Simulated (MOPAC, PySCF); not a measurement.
Pair of molecules: HCl (SMILES Cl) (first 2 atoms) with H2S (SMILES S); geometry from B3LYP-D3(BJ)/def2-TZVP, rigid monomers moved along the line of their centres of mass till H2···S3 is 3.34 Å.
(charge 0, multiplicity 1):
```csv
atom,x (Å),y (Å),z (Å)
Cl,-0.2347,0.3158,-0.7019
H,-0.5117,0.4862,0.5567
S,-1.0696,0.6795,3.8469
H,0.2244,0.4449,4.1211
H,-1.3841,-0.6250,3.9099
```

Counterpoise-corrected where a basis set is named; no monomer relaxation. Rows marked so take none.

Rows in 3-21G, 6-31G* carry no dispersion term and start afresh at each structure (6-31G* with six Cartesian d functions). The state that PM6 reach isn't checked.

Programs: MOPAC for PM6 (differences of heats of formation); PySCF for 3-21G rows, 6-31G* rows. 

Task: One of these levels gives -1.43 kcal/mol for the interaction energy. Which?
(A) HF/6-31G*
(B) PM6
(C) HF/3-21G (no counterpoise)

Result: A, HF/6-31G*. The others give -0.98 (PM6), -1.81 (HF/3-21G (no counterpoise))
